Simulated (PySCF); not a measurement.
# WCl₄O− (doublet): EPR parameters, part 2 of 2

PySCF 2.14.0. Atoms count from 0. The steps go on from the part before.

## (6) EPR parameters: BHandHLYP/pcH-1 W:dyall-v2z Cl:us-pcH-1 (BHandHLYP), spin–orbit

What the job is given:

```
{"job": {"kind": "hepr", "xc": "BHandHLYP", "basis": {"default": "pcH-1", "W": "dyall-v2z", "Cl": "us-pcH-1"}, "rel": "so"}, "charge": -1, "multiplicity": 2}
O     -0.598189     0.347825    -1.704923
W     -0.046358     0.024951    -0.150390
Cl    -1.893199    -0.957551     0.960536
Cl     0.854715    -2.162756    -0.176920
Cl    -0.496427     1.949743     1.149675
Cl     2.203267     0.768559    -0.122941
```

With the program's defaults for keys left out, this is: BHandHLYP/pcH-1 W:dyall-v2z Cl:us-pcH-1 EPR parameters from three collinear SCF solutions, X2C with spin-orbit coupling, screened-nuclear two-electron part, Gaussian nuclei, gas phase.

The program printed:

```text
spin-free SCF
start: lowest of 4 solutions in x2c-SVPall, at 0.0000 0.0000 0.0000 0.0755 Eh above it
final grid: 73784 points
cycle   1  E = -18065.4941639958  dE = -1.156e+00  |g| = 8.389e-01  |ddm| = 1.095e+00
cycle   2  E = -18065.4883743360  dE =  5.790e-03  |g| = 1.812e-01  |ddm| = 1.618e-01
cycle   3  E = -18065.4552787328  dE =  3.310e-02  |g| = 4.128e-01  |ddm| = 3.343e-01
cycle   4  E = -18065.4971326538  dE = -4.185e-02  |g| = 3.061e-02  |ddm| = 1.960e-01
cycle   5  E = -18065.4975072491  dE = -3.746e-04  |g| = 7.727e-03  |ddm| = 2.453e-02
cycle   6  E = -18065.4975238231  dE = -1.657e-05  |g| = 2.476e-03  |ddm| = 4.567e-03
cycle   7  E = -18065.4975262977  dE = -2.475e-06  |g| = 3.708e-04  |ddm| = 2.781e-03
cycle   8  E = -18065.4975263593  dE = -6.158e-08  |g| = 1.198e-04  |ddm| = 4.785e-04
cycle   9  E = -18065.4975263720  dE = -1.268e-08  |g| = 3.387e-05  |ddm| = 2.273e-04
cycle  10  E = -18065.4975263749  dE = -2.889e-09  |g| = 1.811e-05  |ddm| = 9.801e-05
converged SCF energy = -18065.4975263749
two-component SCF, magnetisation along principal axis 1
cycle   1  E = -18058.1916575709  dE = -1.806e+04  |FDS-SDF| = 4.284e+02
cycle   2  E = -18077.4336958372  dE = -1.924e+01  |FDS-SDF| = 2.568e+00
cycle   3  E = -18077.4459460148  dE = -1.225e-02  |FDS-SDF| = 1.024e-01
cycle   4  E = -18077.4463983541  dE = -4.523e-04  |FDS-SDF| = 9.293e-02
cycle   5  E = -18077.4467118234  dE = -3.135e-04  |FDS-SDF| = 2.077e-02
cycle   6  E = -18077.4469034624  dE = -1.916e-04  |FDS-SDF| = 1.129e-02
cycle   7  E = -18077.4470274207  dE = -1.240e-04  |FDS-SDF| = 9.080e-03
cycle   8  E = -18077.4471614354  dE = -1.340e-04  |FDS-SDF| = 4.516e-03
cycle   9  E = -18077.4472119496  dE = -5.051e-05  |FDS-SDF| = 2.429e-03
cycle  10  E = -18077.4472229995  dE = -1.105e-05  |FDS-SDF| = 1.516e-03
cycle  11  E = -18077.4472274379  dE = -4.438e-06  |FDS-SDF| = 5.447e-04
cycle  12  E = -18077.4472279874  dE = -5.495e-07  |FDS-SDF| = 3.059e-04
cycle  13  E = -18077.4472281854  dE = -1.980e-07  |FDS-SDF| = 1.773e-04
cycle  14  E = -18077.4472282550  dE = -6.962e-08  |FDS-SDF| = 9.445e-05
cycle  15  E = -18077.4472282724  dE = -1.740e-08  |FDS-SDF| = 5.635e-05
converged, E = -18077.4472282724
two-component SCF, magnetisation along principal axis 2
cycle   1  E = -18058.1916575710  dE = -1.806e+04  |FDS-SDF| = 4.284e+02
cycle   2  E = -18077.4336960250  dE = -1.924e+01  |FDS-SDF| = 2.568e+00
cycle   3  E = -18077.4459463388  dE = -1.225e-02  |FDS-SDF| = 1.024e-01
cycle   4  E = -18077.4463987480  dE = -4.524e-04  |FDS-SDF| = 9.294e-02
cycle   5  E = -18077.4467122340  dE = -3.135e-04  |FDS-SDF| = 2.077e-02
cycle   6  E = -18077.4469038848  dE = -1.917e-04  |FDS-SDF| = 1.129e-02
cycle   7  E = -18077.4470278356  dE = -1.240e-04  |FDS-SDF| = 9.080e-03
cycle   8  E = -18077.4471617964  dE = -1.340e-04  |FDS-SDF| = 4.515e-03
cycle   9  E = -18077.4472122169  dE = -5.042e-05  |FDS-SDF| = 2.426e-03
cycle  10  E = -18077.4472232140  dE = -1.100e-05  |FDS-SDF| = 1.512e-03
cycle  11  E = -18077.4472276118  dE = -4.398e-06  |FDS-SDF| = 5.400e-04
cycle  12  E = -18077.4472281471  dE = -5.353e-07  |FDS-SDF| = 3.008e-04
cycle  13  E = -18077.4472283355  dE = -1.884e-07  |FDS-SDF| = 1.731e-04
cycle  14  E = -18077.4472284003  dE = -6.477e-08  |FDS-SDF| = 9.101e-05
cycle  15  E = -18077.4472284161  dE = -1.586e-08  |FDS-SDF| = 5.344e-05
converged, E = -18077.4472284161
two-component SCF, magnetisation along principal axis 3
cycle   1  E = -18058.1916575710  dE = -1.806e+04  |FDS-SDF| = 4.284e+02
cycle   2  E = -18077.4336921740  dE = -1.924e+01  |FDS-SDF| = 2.568e+00
cycle   3  E = -18077.4459418035  dE = -1.225e-02  |FDS-SDF| = 1.024e-01
cycle   4  E = -18077.4463945413  dE = -4.527e-04  |FDS-SDF| = 9.293e-02
cycle   5  E = -18077.4467081107  dE = -3.136e-04  |FDS-SDF| = 2.076e-02
cycle   6  E = -18077.4468998408  dE = -1.917e-04  |FDS-SDF| = 1.127e-02
cycle   7  E = -18077.4470236518  dE = -1.238e-04  |FDS-SDF| = 9.057e-03
cycle   8  E = -18077.4471571504  dE = -1.335e-04  |FDS-SDF| = 4.489e-03
cycle   9  E = -18077.4472068711  dE = -4.972e-05  |FDS-SDF| = 2.396e-03
cycle  10  E = -18077.4472174546  dE = -1.058e-05  |FDS-SDF| = 1.485e-03
cycle  11  E = -18077.4472216087  dE = -4.154e-06  |FDS-SDF| = 5.227e-04
cycle  12  E = -18077.4472220952  dE = -4.865e-07  |FDS-SDF| = 2.903e-04
cycle  13  E = -18077.4472222681  dE = -1.730e-07  |FDS-SDF| = 1.687e-04
cycle  14  E = -18077.4472223302  dE = -6.210e-08  |FDS-SDF| = 8.914e-05
cycle  15  E = -18077.4472223459  dE = -1.561e-08  |FDS-SDF| = 5.231e-05
converged, E = -18077.4472223459

g tensor 1.77465 1.77617 1.78379   isotropic 1.77821

Hyperfine (MHz)
atom isotope      a_iso        A1        A2        A3
  0    17O       10.51       2.04      14.49      14.98
  1   183W     -251.31    -383.80    -185.68    -184.44
  2   35Cl        3.59     -11.58       8.97      13.37
  3   35Cl        3.65     -11.00       9.37      12.59
  4   35Cl        3.67     -11.07       9.39      12.70
  5   35Cl        3.59     -11.49       8.96      13.28

Field gradients (au) and densities at the nuclei (bohr^-3)
atom        Vxx        Vyy        Vzz        centre      nuclear mean
  0 O      0.1434     0.1536    -0.2970        312.743        312.733
  1 W     -2.0649    -2.1682     4.2331    1426836.778    1322895.207
  2 Cl    -0.4465    -1.2154     1.6619       3550.066       3545.975
  3 Cl    -0.4197    -1.2511     1.6708       3550.071       3545.980
  4 Cl    -0.4227    -1.2485     1.6711       3550.071       3545.980
  5 Cl    -0.4430    -1.2174     1.6605       3550.066       3545.975
without picture change
  1 W                            5.0143                   3645491.077
```

Wall time 17 min (1 thread of Intel Xeon Platinum 8488C, shared host); peak memory 2.1 GiB.

In short:

```csv
quantity,value
g(iso),1.7782
```

## (7) Results

The summary covers parts 1 to 2.

```
                                                                        quantity                                           value
                                                                     point group                                             C2v
                                            rotational constants (main isotopes)                            1.12, 1.10, 0.70 GHz
          g(iso) (step 3, BP86/pcH-1 W:dyall-v2z Cl:us-pcH-1 (BP86), spin–orbit)                                          1.8290
          a(iso) (step 3, BP86/pcH-1 W:dyall-v2z Cl:us-pcH-1 (BP86), spin–orbit)  183W W1 -136.3, 35Cl Cl4 2.5, 35Cl Cl3 2.4 MHz
            g(iso) (step 4, PBE/pcH-1 W:dyall-v2z Cl:us-pcH-1 (PBE), spin–orbit)                                          1.8304
            a(iso) (step 4, PBE/pcH-1 W:dyall-v2z Cl:us-pcH-1 (PBE), spin–orbit)    183W W1 -145.7, 17O O0 3.1, 35Cl Cl4 2.2 MHz
        g(iso) (step 5, B3LYP/pcH-1 W:dyall-v2z Cl:us-pcH-1 (B3LYP), spin–orbit)                                          1.8052
        a(iso) (step 5, B3LYP/pcH-1 W:dyall-v2z Cl:us-pcH-1 (B3LYP), spin–orbit)    183W W1 -184.5, 17O O0 4.9, 35Cl Cl4 3.4 MHz
g(iso) (step 6, BHandHLYP/pcH-1 W:dyall-v2z Cl:us-pcH-1 (BHandHLYP), spin–orbit)                                          1.7782
a(iso) (step 6, BHandHLYP/pcH-1 W:dyall-v2z Cl:us-pcH-1 (BHandHLYP), spin–orbit)   183W W1 -251.3, 17O O0 10.5, 35Cl Cl4 3.7 MHz
```

What this shows: Relaxing lowered the energy by 0.103 eV in 7 steps; the close pair that moved most is W1–Cl4, from 2.330 to 2.366 Å. No frequency check was run at this level, so the end point may be a saddle.
